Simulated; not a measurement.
# AlSiNH5 radical: two vibrations frozen in

Aim: map the energy of AlH5NSi, SMILES [AlH2][NH][SiH2], spin multiplicity 2 over two coordinates, and find its wells, ridges and stiffness.

The runs use an electronic-structure code; UKS PBE0-D4/def2-SVP.

## Step 1: The system as given

SMILES `[AlH2][NH][SiH2]`, 8 atoms, charge 0, spin multiplicity 2.

Atoms are counted from 1 here; the program's logs count them from 0.

Bond lengths: Al1–N2 1.813 Å, Al1–H4 1.596 Å, Al1–H5 1.594 Å, N2–Si3 1.760 Å, N2–H6 1.029 Å, Si3–H7 1.510 Å, Si3–H8 1.516 Å. Angles: N2–Al1–H4 116.9°, N2–Al1–H5 117.5°, H4–Al1–H5 125.6°, Al1–N2–Si3 130.1°, Al1–N2–H6 116.3°, Si3–N2–H6 113.4°, N2–Si3–H7 107.1°, N2–Si3–H8 110.8°, H7–Si3–H8 110.0°.

As a file:

```xyz
8
charge 0, multiplicity 2
Al   -0.8084    1.1395   -0.7203
N    -0.4434   -0.2667    0.3635
Si    0.9160   -1.3841    0.3511
H    -2.2090    1.8738   -0.5031
H     0.2875    1.5327   -1.8086
H    -1.1690   -0.5136    1.0495
H     2.0005   -0.7537   -0.4903
H     1.4258   -1.6278    1.7580
```

This geometry comes from a loose relaxation at PBE in a small basis, which is not shown.

## Step 4: Plan of the scan

The axes are (1) normal mode 8 (747 cm⁻¹): 15 values from −0.612 amu½·Å; (2) normal mode 9 (762 cm⁻¹): 15 values from −0.692 amu½·Å.

Nothing else is relaxed (straight displacements along the two mass-weighted modes). Energies count from the relaxed molecule at the same level. Points are written as (first, second).

The patterns, per unit of each coordinate (Å):

```csv
atom,x1,y1,z1,x2,y2,z2
Al1,0.005,-0.008,0.004,-0.018,-0.001,0.011
N2,0.015,0.022,0.059,0.077,0.029,-0.065
Si3,0.004,-0.047,-0.032,-0.025,-0.029,0.011
H4,0.058,0.160,-0.199,-0.055,-0.121,0.147
H5,-0.186,0.229,-0.107,0.275,-0.362,0.175
H6,-0.066,-0.123,-0.081,0.006,0.171,-0.087
H7,-0.004,0.280,0.165,-0.284,0.577,0.097
H8,-0.243,0.667,0.193,0.170,0.135,-0.021
```

(The set-up runs are not shown.)

## Step 5: Grid point (−0.524 amu½·Å, 0.000 amu½·Å)

File input.yaml:

```yaml
crystal:
  periodic: [false, false, false]
  atoms:
    - { symbol: Al, position_ang: [-0.803305, 1.131719, -0.712184] }
    - { symbol: "N", position_ang: [-0.456224, -0.285841, 0.326335] }
    - { symbol: Si, position_ang: [0.908075, -1.344375, 0.373889] }
    - { symbol: H, position_ang: [-2.217026, 1.786157, -0.39583] }
    - { symbol: H, position_ang: [0.384389, 1.407767, -1.733252] }
    - { symbol: H, position_ang: [-1.135724, -0.45776, 1.074945] }
    - { symbol: H, position_ang: [1.983634, -0.908239, -0.583272] }
    - { symbol: H, position_ang: [1.555844, -1.948334, 1.648342] }
magnetization:
  spin_polarized: true
  initial_magnetization: 1
basis:
  gaussian: { orbitals: def2-SVP }
hamiltonian:
  xc: pbe0
  dispersion: d4
output:
  forces: true
```

Command:

```console
$ dft run input.yaml --threads 1 --pin off --max-ram 2560MiB --backend cpu --events-out ev --progress --plain --runs-dir out
```

The session goes on with these runs: all other points of the grid.

What does the calculation give? Wanted: lowest point; highest computed point; largest force on an atom.

The runs gave:

| quantity | value |
| --- | --- |
| lowest point | (0.000 amu½·Å, 0.000 amu½·Å), 0 kJ/mol |
| highest computed point | (0.612 amu½·Å, 0.692 amu½·Å), 104 kJ/mol above the lowest |
| largest force on an atom (eV/Å) | 0.00 at (0.000 amu½·Å, 0.000 amu½·Å) to 4.18 at (0.612 amu½·Å, 0.692 amu½·Å); 0.00 at the lowest point |
| time for the whole task | 11 min on 1 thread, shared host |

What this shows: The lowest computed point is at (0.000 amu½·Å, 0.000 amu½·Å), 0 kJ/mol from the relaxed molecule at the same level. No other kind of well shows on this grid. The highest computed point, (0.612 amu½·Å, 0.692 amu½·Å), lies 104 kJ/mol above the lowest. Round the minimum the two coordinates are nearly uncoupled.

Hardware for the timed run behind this: one thread of Intel Xeon Platinum 8581C (Emerald Rapids). The machine was shared with other jobs. The program was a development build.
